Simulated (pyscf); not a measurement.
## Routes from Cl–GaH₂ (SMILES [Cl][GaH2]) + NH₃ (SMILES N)

Candidate steps break at most two bonds and form at most two. The saddle of row 2 came out of a search for a swap of H atoms between Ga and N, and its path changes more bonds than that. Each was searched with GFN2-xTB (tblite) first. PySCF, gas phase, ωB97X-D3(BJ)/def2-SVP geometries. Energies: ωB97M-D3(BJ)/def2-TZVP, kcal/mol, from the separated reactants, singlet surface; ΔG‡ with ideal gas, 1 atm, RRHO with modes under 100 cm⁻¹ raised to 100, one conformer, R ln 2 for chiral ones without a mode under 150 cm⁻¹.

| products | type | ΔE‡ | ΔE | ΔG‡ 298 K | ΔG‡ 900 K | ν‡ (cm⁻¹) |
|---|---|---|---|---|---|---|
| H₂N–GaH–Cl + H₂ | four-centre exchange (Ga–H, H–N broken, Ga–N, H–H formed) | 17.6 | -5.9 | 26.1 | 46.5 | 1379i |
| H₂N–GaH–Cl + H₂ | multi-bond step (Ga–H, H–N, H–N broken, Ga–N, H–N, H–H formed) | 89.8 | -5.9 | 94.9 | 114.4 | 1547i |

Row 1: On the reactant side the descent ends in an adduct with a Ga–N contact, 28.0 kcal/mol under the separated species and 43.6 kcal/mol under the saddle at ωB97X-D3(BJ)/def2-TZVP. Row 2: On the reactant side the descent ends in an adduct with a Ga–N contact, 28.0 kcal/mol under the separated species and 118.2 kcal/mol under the saddle at ωB97X-D3(BJ)/def2-TZVP. 

Candidates for which no direct saddle was found, with how the search ended (this doesn't prove that none exists):
- HCl + H₂N–GaH₂: saddle search did not converge

Plain bond fissions and candidates not yet searched are not listed, and one of them may be faster. Each barrier is that of the saddle found; lower ones may exist. Elements up to Kr have no core potential and no relativistic terms here.
